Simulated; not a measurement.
Input file:

```yaml
crystal:
  periodic: [false, false, false]
  atoms:
    - {symbol: Se, position_ang: [0.000000, -0.016974, 0.000000]}
    - {symbol: H, position_ang: [0.000000, 0.664869, -1.298712]}
    - {symbol: H, position_ang: [0.000000, 0.664862, 1.298715]}
basis:
  gaussian: {orbitals: cc-pVDZ}
magnetization: {spin_polarized: false}
hamiltonian: {xc: {name: B3LYP}}
correlation: {method: ccsd_t, frozen_orbitals: {Se: 0}}
scf: {lower_state_search: off}
```

```sh
$ dft run in.yaml --threads 1 --pin off --events-out ev --progress --plain --max-ram 2393MiB
```

**Question.** One thing in this input was set wrong on purpose, beside settings that are merely unusual. What is the gravest fault, and what does the program do?

**Answer.** Wrong frozen-orbital counts. How the run ends: refused.
```
these checks for a lower state are left out or cut short: stability, starts, cluster_reference, orbital_swaps, neighbouring_geometries, increment
Error: "frozen_orbitals" has no count for H
```

Time and hardware: the CCSD(T)/cc-pVDZ run behind this (3 atoms in its input) lasted 0.06 s of wall time on one thread of AMD EPYC 7B13. The host was shared with other jobs. The program was a development build.
